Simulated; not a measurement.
Input file:

```yaml
crystal:
  periodic: [false, false, false]
  atoms:
    - {symbol: H, position_ang: [0.000000, 0.000000, -1.761021]}
    - {symbol: H, position_ang: [0.000000, 0.000000, -0.575021]}
    - {symbol: N, position_ang: [0.000000, 0.000000, 1.748063]}
    - {symbol: C, position_ang: [0.000000, 0.000000, 0.587979]}
basis:
  gaussian: {orbitals: 6-31G}
magnetization: {spin_polarized: false, initial_magnetization: 1}
correlation: {method: sc_nevpt2, electrons: all, active_space: {window: {electrons: 1, orbitals: 3}}}
output: {forces: true}
```

```sh
$ dft run in.yaml --threads 1 --pin off --events-out ev --progress --plain --max-ram 2393MiB
```

Log:

```
323 factors; integrals over basis functions are off by at most 3.1e-4 eV
mean field evaluation 1: about -2536.0158 eV, gradient 2.8e1 eV
mean field evaluation 2: about -2536.0271 eV, gradient 2.8e1 eV
mean field evaluation 4: about -2538.5844 eV, gradient 3.3e0 eV
mean field evaluation 8: about -2538.6870 eV, gradient 4.7e-4 eV
mean field -2538.68696478 eV, -93.2950251719 hartree, gradient 3.2e-6 eV, S^2 0.750000; 0 other end points of the search recorded, 0 dependent functions left out
reference -2538.68696478 eV, -93.2950251719 hartree; 8, 7 occupied and 14, 15 virtual orbitals, 323 factors
state -2538.68696478 eV, -93.2950251719 hartree
state -2538.68696478 eV, -93.2950251719 hartree; corrected -2544.35577531 eV, -93.5033501165 hartree
WARN: 2 active orbitals are nearly empty or full. The corrections depend on them more than the energy does, and are more stable in an active space without them
the calculation of the forces begins
Error: an active orbital is full or empty, and SC-NEVPT2 has no forces then: leave it out of the active space
```

The run gave no result to rely on (stopped by an error).

Ran on 1 thread of Intel Xeon 6975P-C, shared host: 0.27 s wall, 0.14 GiB peak host memory.
